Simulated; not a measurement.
Q: Name a neutral molecule of C, F, O and H with size of the dipole moment (ωB97M-V/def2-TZVPP) between 2.35 and 2.65 D and HOMO energy (PBE/def2-TZVPP) between -6.30 and -6.00 eV (PBE0-D4/def2-TZVP geometry).

A: `OCC(O)CF` (2.49 D, -6.26 eV); `O=C1CC1(F)F` (2.46 D, -6.11 eV). Other molecules can fit too; these were computed, each in one conformer that needn't be the lowest.

Wall times of runs on species here: PBE0-D4/def2-TZVP relaxation (2 runs), 19 to 25 s each. They ran on 2 to 4 threads of AMD EPYC 7R13 or Intel Xeon 6975P-C, plus one NVIDIA H100 GPU for one of the runs. Shared hosts and GPUs; development build.
